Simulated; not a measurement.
Results of r²SCAN+rVV10 (PAW) for rock-salt MgSe.

Run with plane-wave cutoff 500 eV, 12×12×12 k mesh, Fermi–Dirac smearing 0.05 eV, scalar-relativistic PAW data made under PBE.

Cell (relaxed at this level):

```
CELL_PARAMETERS angstrom
      0.00000     2.72710     2.72710
      2.72710     0.00000     2.72710
      2.72710     2.72710     0.00000
ATOMIC_POSITIONS crystal
  Mg 0.00000 0.00000 0.00000
  Se 0.50000 0.50000 0.50000
```

Problem. Give the computed band gap.

Solution. 
band gap: 2.47 eV (on the SCF k mesh)

Spin–orbit coupling is not included.

Static lattice: no zero-point or thermal effects.
